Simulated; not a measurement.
Results of PBE-D4 (PAW) for 1T (CdI2-type) TaS₂.

Rigid layers of the crystal as relaxed at this level are moved apart or together:

| run | k mesh | layer repeat (Å) | energy against free layers (meV/Å²) | gap on the mesh (eV) |
|---|---|---|---|---|
| 1 | 12×12×6 | 5.6 | -21.94 | 0.000 |
| 2 | 12×12×6 | 5.75 | -24.39 | 0.000 |
| 3 | 12×12×6 | 5.9 | -25.03 | 0.000 |
| 4 | 12×12×6 | 6.1 | -24.14 | 0.000 |
| 5 | 12×12×6 | 6.4 | -20.98 | 0.000 |
| 6 | 12×12×6 | 6.9 | -14.80 | 0.000 |
| 7 | 12×12×4 | 7.9 | -6.56 | 0.000 |
| 8 | 12×12×4 | 9.9 | -1.65 | 0.000 |

The lowest energy of these points lies at a layer repeat of 5.90 Å.

The cell is the undistorted one with a single formula unit, which leaves no room for the charge-density wave of real 1T-TaS₂, so the zero gaps don't describe its distorted low-temperature phase. Spin–orbit coupling is not included.

The program is a code for electronic structure.
